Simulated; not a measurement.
System: 1T (CdI2-type) PtSe2. Method: LDA (PAW).

Rigid layers of the crystal as relaxed at this level are moved apart or together:

```
run   k mesh  layer repeat (Å)  energy against free layers (meV/Å²)  gap on the mesh (eV)
---  -------  ----------------  -----------------------------------  --------------------
1    12×12×8              4.78                               -25.05                 0.000
2    12×12×8              4.93                               -23.97                 0.000
3    12×12×8              5.08                               -21.88                 0.000
4    12×12×6              5.28                               -18.72                 0.000
5    12×12×6              5.58                               -14.30                 0.197
6    12×12×6              6.08                                -8.45                 0.518
7    12×12×6              7.08                                -2.28                 0.977
8    12×12×4              9.08                                -0.02                 1.279
```

The lowest energy of these points lies at a layer repeat of 4.78 Å. This is the shortest repeat tried, so the scan doesn't bracket the minimum, which may lie at a shorter one.

Spin–orbit coupling is not included.

Note: the cell comes from a level without a dispersion term, which matters for the spacing of layers, chains or molecules.
